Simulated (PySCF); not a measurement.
# A workflow on HCN (hydrogen cyanide), part 2 of 3

PySCF 2.14.0. The steps go on from the part before.

## 4. A reaction path at HF-D3(0)/aug-cc-pVDZ-DK (sfX2C, path step 0.1 bohr*amu^0.5) (run 3)

input.xyz reads:

```xyz
3

C      0.077668     0.015775    -0.011893
N      0.175795     1.141791     0.295246
H      1.209604     0.207981    -0.200545
```

calc.py reads:

```python
import numpy
from pyscf import gto, scf
from pyscf.hessian import thermo

mol = gto.Mole()
mol.atom = 'input.xyz'
mol.basis = 'aug-cc-pvdz-dk'
mol.verbose = 3
mol.max_memory = 1860
mol.build()

mf = scf.RHF(mol)
mf = mf.sfx2c1e()
mf.disp = 'd3zero'
mf.kernel()
modes = thermo.harmonic_analysis(mol, mf.Hessian().kernel())
print('lowest modes (1/cm)', numpy.round(modes['freq_wavenumber'][:3], 1))
w = numpy.sqrt(mol.atom_mass_list(isotope_avg=True))[:, None]
mode = modes['norm_mode'][0] * w
mode /= numpy.linalg.norm(mode)
scanner = mf.nuc_grad_method().as_scanner()
x_ts, e_ts, ds = mol.atom_coords() * w, mf.e_tot, 0.1  # mass-weighted, bohr amu^1/2
path = []
for sign in (1, -1):
    x, e_old = x_ts + sign * ds * mode, e_ts
    for k in range(1, 21):
        e, g = scanner(mol.set_geom_(x / w, unit='bohr', inplace=False))
        if e > e_old:
            break
        path.append((sign * k * ds, e, x / w, g))
        d1 = -g / w / numpy.linalg.norm(g / w)
        g2 = scanner(mol.set_geom_((x + 0.5 * ds * d1) / w, unit='bohr', inplace=False))[1] / w  # midpoint rule
        x, e_old = x - ds * g2 / numpy.linalg.norm(g2), e
path.sort(key=lambda p: p[0])
print('s (bohr amu^1/2)   E - E(TS) (kcal/mol)')
for s, e, x, g in path:
    print('%7.2f %10.3f' % (s, (e - e_ts) * 627.5095))
for s, e, x, g in (path[0], path[-1]):
    print('end at s = %.2f' % s)
    print(mol.set_geom_(x, unit='bohr', inplace=False).tostring())
```

Command:

```bash
$ OMP_NUM_THREADS=1 python calc.py
```

Log:

```text
converged SCF energy = -92.8564316410904

WARN: DFTD3 does not support analytical Hessian, using finite difference

WARN: Mole.unit (angstrom) is changed to Bohr

lowest modes (1/cm) [   0. +1178.1j 2210.1   +0.j  2843.    +0.j ]

WARN: Mole.unit (angstrom) is changed to bohr

converged SCF energy = -92.8566929032207
--------------- sfX2C1eRHF_Scanner gradients ---------------
         x                y                z
0 C    -0.0049606339    -0.0030314900     0.0001883847
1 N     0.0044222478    -0.0015743103    -0.0014150718
2 H     0.0005383861     0.0046058002     0.0012266871
----------------------------------------------

WARN: Mole.unit (angstrom) is changed to bohr

converged SCF energy = -92.8570163790291
--------------- sfX2C1eRHF_Scanner gradients ---------------
         x                y                z
0 C    -0.0063969046    -0.0044585688     0.0000827321
1 N     0.0067498113    -0.0024509562    -0.0021738754
2 H    -0.0003529067     0.0069095250     0.0020911432
----------------------------------------------

WARN: Mole.unit (angstrom) is changed to bohr

converged SCF energy = -92.8574454380099
--------------- sfX2C1eRHF_Scanner gradients ---------------
         x                y                z
0 C    -0.0120742992    -0.0056422232     0.0009649033
1 N     0.0082992894    -0.0031877822    -0.0027237014
2 H     0.0037750098     0.0088300054     0.0017587981
----------------------------------------------

WARN: Mole.unit (angstrom) is changed to bohr

converged SCF energy = -92.8580009954078
--------------- sfX2C1eRHF_Scanner gradients ---------------
         x                y                z
0 C    -0.0102380343    -0.0077366864    -0.0000428138
1 N     0.0109228884    -0.0034701380    -0.0033732035
2 H    -0.0006848541     0.0112068243     0.0034160173
----------------------------------------------

WARN: Mole.unit (angstrom) is changed to bohr

converged SCF energy = -92.8586165279054
--------------- sfX2C1eRHF_Scanner gradients ---------------
         x                y                z
0 C    -0.0202194950    -0.0073183019     0.0022369666
1 N     0.0117564645    -0.0050842617    -0.0040240914
2 H     0.0084630305     0.0124025636     0.0017871248
----------------------------------------------

WARN: Mole.unit (angstrom) is changed to bohr

converged SCF energy = -92.8594153993977
--------------- sfX2C1eRHF_Scanner gradients ---------------
         x                y                z
0 C    -0.0162538324    -0.0102231281     0.0005326135
1 N     0.0143769807    -0.0046524346    -0.0044646677
2 H     0.0018768517     0.0148755627     0.0039320542
----------------------------------------------

WARN: Mole.unit (angstrom) is changed to bohr

converged SCF energy = -92.8603281978759
--------------- sfX2C1eRHF_Scanner gradients ---------------
         x                y                z
0 C    -0.0246240014    -0.0097242653     0.0024875351
1 N     0.0155239374    -0.0062204861    -0.0051698668
2 H     0.0091000640     0.0159447514     0.0026823317
----------------------------------------------

WARN: Mole.unit (angstrom) is changed to bohr

converged SCF energy = -92.8613504326897
--------------- sfX2C1eRHF_Scanner gradients ---------------
         x                y                z
0 C    -0.0218366817    -0.0126073808     0.0010442455
1 N     0.0177940853    -0.0057306210    -0.0055177769
2 H     0.0040425965     0.0183380018     0.0044735314
----------------------------------------------

WARN: Mole.unit (angstrom) is changed to bohr

converged SCF energy = -92.8624826207965
--------------- sfX2C1eRHF_Scanner gradients ---------------
         x                y                z
0 C    -0.0272416019    -0.0126293109     0.0022062781
1 N     0.0190805379    -0.0067499369    -0.0060931179
2 H     0.0081610641     0.0193792478     0.0038868398
----------------------------------------------

WARN: Mole.unit (angstrom) is changed to bohr

converged SCF energy = -92.8636916172044
--------------- sfX2C1eRHF_Scanner gradients ---------------
         x                y                z
0 C    -0.0262040502    -0.0150240036     0.0012836773
1 N     0.0209140165    -0.0064137342    -0.0063914382
2 H     0.0052900337     0.0214377379     0.0051077609
----------------------------------------------

WARN: Mole.unit (angstrom) is changed to bohr

converged SCF energy = -92.8649901159921
--------------- sfX2C1eRHF_Scanner gradients ---------------
         x                y                z
0 C    -0.0296662102    -0.0154483864     0.0019083697
1 N     0.0221523017    -0.0070079389    -0.0068324019
2 H     0.0075139085     0.0224563252     0.0049240322
----------------------------------------------

WARN: Mole.unit (angstrom) is changed to bohr

converged SCF energy = -92.8663614093755
--------------- sfX2C1eRHF_Scanner gradients ---------------
         x                y                z
0 C    -0.0299094137    -0.0172735263     0.0014287251
1 N     0.0235907653    -0.0068016844    -0.0070832220
2 H     0.0063186484     0.0240752106     0.0056544969
----------------------------------------------

WARN: Mole.unit (angstrom) is changed to bohr

converged SCF energy = -92.8678062125813
--------------- sfX2C1eRHF_Scanner gradients ---------------
         x                y                z
0 C    -0.0322169726    -0.0179306069     0.0017359617
1 N     0.0246993458    -0.0071090342    -0.0074124981
2 H     0.0075176268     0.0250396411     0.0056765363
----------------------------------------------

WARN: Mole.unit (angstrom) is changed to bohr

converged SCF energy = -92.8693166401486
[... 9 lines left out ...]
converged SCF energy = -92.8708876855136
[... 9 lines left out ...]
converged SCF energy = -92.8725133077224
[... 9 lines left out ...]
converged SCF energy = -92.8741876278739
[... 9 lines left out ...]
converged SCF energy = -92.8759042489093
[... 9 lines left out ...]
converged SCF energy = -92.8776580670269
[... 9 lines left out ...]
converged SCF energy = -92.879442164611
[... 9 lines left out ...]
converged SCF energy = -92.8812524470483
[... 9 lines left out ...]
converged SCF energy = -92.8830817416829
[... 9 lines left out ...]
converged SCF energy = -92.8849268400567
[... 9 lines left out ...]
converged SCF energy = -92.8867805475992
[... 9 lines left out ...]
converged SCF energy = -92.8886403964603
[... 9 lines left out ...]
converged SCF energy = -92.8904993094507
[... 9 lines left out ...]
converged SCF energy = -92.8923554525396
[... 9 lines left out ...]
converged SCF energy = -92.894201933817
[... 9 lines left out ...]
converged SCF energy = -92.8960374790523
[... 9 lines left out ...]
converged SCF energy = -92.8978554057456
[... 9 lines left out ...]
converged SCF energy = -92.8996549466362
[... 9 lines left out ...]
converged SCF energy = -92.9014296270113
[... 9 lines left out ...]
converged SCF energy = -92.9031791469376
[... 9 lines left out ...]
converged SCF energy = -92.9048972244375
[... 9 lines left out ...]
converged SCF energy = -92.9065839985315
[... 9 lines left out ...]
converged SCF energy = -92.9082333540263
[... 9 lines left out ...]
converged SCF energy = -92.9098458551551
[... 9 lines left out ...]
converged SCF energy = -92.9114155234401
[... 9 lines left out ...]
converged SCF energy = -92.9129433465878
[... 9 lines left out ...]
converged SCF energy = -92.9144234459804
[... 9 lines left out ...]
converged SCF energy = -92.8566934150199
[... 9 lines left out ...]
converged SCF energy = -92.8570180006324
[... 9 lines left out ...]
converged SCF energy = -92.857457863176
[... 9 lines left out ...]
converged SCF energy = -92.8580246195334
[... 9 lines left out ...]
converged SCF energy = -92.8586987939819
[... 9 lines left out ...]
converged SCF energy = -92.8594988726603
[... 9 lines left out ...]
converged SCF energy = -92.860408997087
[... 9 lines left out ...]
converged SCF energy = -92.8614067769194
[... 9 lines left out ...]
converged SCF energy = -92.8624901136272
[... 9 lines left out ...]
converged SCF energy = -92.8636396841945
[... 9 lines left out ...]
converged SCF energy = -92.86484820622
[... 9 lines left out ...]
converged SCF energy = -92.8660998921479
[... 9 lines left out ...]
converged SCF energy = -92.8673832482024
[... 9 lines left out ...]
converged SCF energy = -92.8686834550903
[... 9 lines left out ...]
converged SCF energy = -92.869989144338
[... 9 lines left out ...]
converged SCF energy = -92.8712872783894
[... 9 lines left out ...]
converged SCF energy = -92.8725697361847
[... 9 lines left out ...]
converged SCF energy = -92.8738268129119
[... 9 lines left out ...]
converged SCF energy = -92.8750553539161
[... 9 lines left out ...]
converged SCF energy = -92.8762498480515
[... 9 lines left out ...]
converged SCF energy = -92.8774115155663
[... 9 lines left out ...]
converged SCF energy = -92.8785386633705
[... 9 lines left out ...]
converged SCF energy = -92.8796346212528
[... 7 lines left out ...]
WARN: Mole.unit (angstrom) is changed to bohr

converged SCF energy = -92.8807002686846
--------------- sfX2C1eRHF_Scanner gradients ---------------
         x                y                z
0 C     0.0186907474     0.0089921944    -0.0014183687
1 N    -0.0157213148     0.0097215334     0.0062334587
2 H    -0.0029694326    -0.0187137278    -0.0048150900
----------------------------------------------

WARN: Mole.unit (angstrom) is changed to bohr

converged SCF energy = -92.8817390514675
--------------- sfX2C1eRHF_Scanner gradients ---------------
         x                y                z
0 C     0.0181422948     0.0085902260    -0.0014170210
1 N    -0.0155976677     0.0096909967     0.0061978241
2 H    -0.0025446271    -0.0182812226    -0.0047808031
----------------------------------------------

WARN: Mole.unit (angstrom) is changed to bohr

converged SCF energy = -92.882753032782
--------------- sfX2C1eRHF_Scanner gradients ---------------
         x                y                z
0 C     0.0177638704     0.0080859002    -0.0014822778
1 N    -0.0148492544     0.0097553671     0.0060548040
2 H    -0.0029146159    -0.0178412673    -0.0045725263
----------------------------------------------

WARN: Mole.unit (angstrom) is changed to bohr

converged SCF energy = -92.88374492587
--------------- sfX2C1eRHF_Scanner gradients ---------------
         x                y                z
0 C     0.0172985382     0.0077434696    -0.0014815374
1 N    -0.0148655998     0.0097510386     0.0060570753
2 H    -0.0024329384    -0.0174945082    -0.0045755379
----------------------------------------------

WARN: Mole.unit (angstrom) is changed to bohr

converged SCF energy = -92.8847169466702
--------------- sfX2C1eRHF_Scanner gradients ---------------
         x                y                z
0 C     0.0169511342     0.0072515395    -0.0015498855
1 N    -0.0143034607     0.0098959249     0.0059778025
2 H    -0.0026476736    -0.0171474643    -0.0044279170
----------------------------------------------

WARN: Mole.unit (angstrom) is changed to bohr

converged SCF energy = -92.8856709843523
--------------- sfX2C1eRHF_Scanner gradients ---------------
         x                y                z
0 C     0.0165661418     0.0069585818    -0.0015520863
1 N    -0.0143801564     0.0099029279     0.0059964246
2 H    -0.0021859854    -0.0168615098    -0.0044443383
----------------------------------------------

WARN: Mole.unit (angstrom) is changed to bohr

converged SCF energy = -92.8866088209898
--------------- sfX2C1eRHF_Scanner gradients ---------------
         x                y                z
0 C     0.0162407891     0.0064723622    -0.0016235361
1 N    -0.0139984546     0.0101106106     0.0059744702
2 H    -0.0022423345    -0.0165829729    -0.0043509341
----------------------------------------------

WARN: Mole.unit (angstrom) is changed to bohr

converged SCF energy = -92.8875317041783
--------------- sfX2C1eRHF_Scanner gradients ---------------
         x                y                z
0 C     0.0159220405     0.0062137198    -0.0016300510
1 N    -0.0140455345     0.0101196726     0.0059872904
2 H    -0.0018765060    -0.0163333924    -0.0043572394
----------------------------------------------

WARN: Mole.unit (angstrom) is changed to bohr

converged SCF energy = -92.8884407070284
--------------- sfX2C1eRHF_Scanner gradients ---------------
         x                y                z
0 C     0.0156018298     0.0057277108    -0.0017025510
1 N    -0.0138629094     0.0103665136     0.0060197908
2 H    -0.0017389204    -0.0160942244    -0.0043172398
----------------------------------------------

WARN: Mole.unit (angstrom) is changed to bohr

converged SCF energy = -92.8893367141193
--------------- sfX2C1eRHF_Scanner gradients ---------------
         x                y                z
0 C     0.0153374787     0.0054866145    -0.0017157088
1 N    -0.0137577581     0.0103798198     0.0060009395
2 H    -0.0015797207    -0.0158664343    -0.0042852306
----------------------------------------------

WARN: Mole.unit (angstrom) is changed to bohr

converged SCF energy = -92.8902199590755
--------------- sfX2C1eRHF_Scanner gradients ---------------
         x                y                z
0 C     0.0150027241     0.0050035223    -0.0017842142
1 N    -0.0138535342     0.0106298833     0.0060945640
2 H    -0.0011491899    -0.0156334056    -0.0043103498
----------------------------------------------

WARN: Mole.unit (angstrom) is changed to bohr

converged SCF energy = -92.8910912423731
--------------- sfX2C1eRHF_Scanner gradients ---------------
         x                y                z
0 C     0.0147862618     0.0047612964    -0.0018080540
1 N    -0.0133727723     0.0106740650     0.0060035172
2 H    -0.0014134895    -0.0154353613    -0.0041954632
----------------------------------------------

WARN: Mole.unit (angstrom) is changed to bohr

converged SCF energy = -92.8919498797572
--------------- sfX2C1eRHF_Scanner gradients ---------------
         x                y                z
0 C     0.0144136154     0.0042999367    -0.0018620307
1 N    -0.0139674598     0.0108592219     0.0061860686
2 H    -0.0004461556    -0.0151591586    -0.0043240379
----------------------------------------------

WARN: Mole.unit (angstrom) is changed to bohr

converged SCF energy = -92.8927964213065
--------------- sfX2C1eRHF_Scanner gradients ---------------
         x                y                z
0 C     0.0142596086     0.0040136104    -0.0019122319
1 N    -0.0126182928     0.0110405585     0.0059472864
2 H    -0.0016413158    -0.0150541689    -0.0040350544
----------------------------------------------

WARN: Mole.unit (angstrom) is changed to bohr

converged SCF energy = -92.8936295619084
--------------- sfX2C1eRHF_Scanner gradients ---------------
         x                y                z
0 C     0.0138148384     0.0036330568    -0.0019270535
1 N    -0.0143015387     0.0109915646     0.0062968811
2 H     0.0004867004    -0.0146246213    -0.0043698276
----------------------------------------------

WARN: Mole.unit (angstrom) is changed to bohr

converged SCF energy = -92.8944454940839
--------------- sfX2C1eRHF_Scanner gradients ---------------
         x                y                z
0 C     0.0137698944     0.0031831792    -0.0020485242
1 N    -0.0108011234     0.0116604312     0.0057352114
2 H    -0.0029687709    -0.0148436104    -0.0036866872
----------------------------------------------

WARN: Mole.unit (angstrom) is changed to bohr

converged SCF energy = -92.8952466854025
--------------- sfX2C1eRHF_Scanner gradients ---------------
         x                y                z
0 C     0.0131918914     0.0030586632    -0.0019598818
1 N    -0.0151838532     0.0108819230     0.0064556464
2 H     0.0019919618    -0.0139405861    -0.0044957646
----------------------------------------------
s (bohr amu^1/2)   E - E(TS) (kcal/mol)
  -2.00    -23.854
  -1.90    -22.819
  -1.80    -21.749
[... 36 lines of this table left out ...]
   2.00    -35.462
end at s = -2.00

WARN: Mole.unit (angstrom) is changed to bohr

C           0.00287377       -0.02178556       -0.00667694
N           0.23767191        1.10692440        0.27170227
H           1.24099650        1.14004082        0.06446196
end at s = 2.00

WARN: Mole.unit (angstrom) is changed to bohr

C           0.17738738        0.06887467       -0.01796606
N           0.11277647        1.15704931        0.31331865
H           0.89707524       -0.63676434       -0.37931500
```

Wall time 3.2 min (1 thread of Intel Xeon at 2.50GHz (Skylake/Cascade Lake), shared host); peak memory 0.16 GiB.

The path in brief:

| step | energy from the first frame kept (eV) | largest force (eV/Å) |
| --- | --- | --- |
| 0 | 0.0000 | 0.8689 |
| 2 | 0.0913 | 0.9324 |
| 4 | 0.1881 | 0.9419 |
| 6 | 0.2912 | 0.9776 |
| 8 | 0.4030 | 1.0989 |
| 10 | 0.5276 | 1.2275 |
| 12 | 0.6655 | 1.3368 |
| 14 | 0.8054 | 1.2865 |
| 16 | 0.9262 | 1.0131 |
| 18 | 1.0065 | 0.5454 |
| 20 | 1.0273 | 0.2991 |
| 22 | 0.9750 | 1.1117 |
| 24 | 0.8698 | 1.5482 |
| 26 | 0.7249 | 1.8981 |
| 28 | 0.5512 | 2.2230 |
| 30 | 0.3590 | 2.4685 |
| 32 | 0.1580 | 2.6116 |
| 34 | -0.0433 | 2.6508 |
| 36 | -0.2377 | 2.5927 |
| 38 | -0.4191 | 2.4453 |
| 39 | -0.5034 | 2.3407 |

## 5. A single-point energy at HF-D3(0)/aug-cc-pVDZ-DK (sfX2C) (run 4)

geometry.xyz reads:

```xyz
3

C     -0.005600    -0.024400    -0.005600
N      0.252000     1.061000     0.255200
H     -0.246400    -1.036600    -0.249500
```

job.py reads:

```python
# C#N
from pyscf import gto, scf

system = gto.M(
    atom='geometry.xyz',
    verbose=3,
    max_memory=1860,
    charge=0,
    spin=0,
    basis='aug-cc-pvdz-dk',
)

mf = scf.RHF(system)
mf = mf.x2c()
mf.disp = 'd3zero'
mf.kernel()

e_final = mf.e_tot
print('Final energy', e_final)
```

Command:

```bash
$ OMP_NUM_THREADS=1 python job.py
```

Log:

```text
converged SCF energy = -92.9318642524113
Final energy -92.93186425241129
```

It took 3.6 s on 1 thread of Intel Xeon at 2.50GHz (Skylake/Cascade Lake), shared host; peak memory 0.13 GiB.

(Continued in part 3 of 3.)
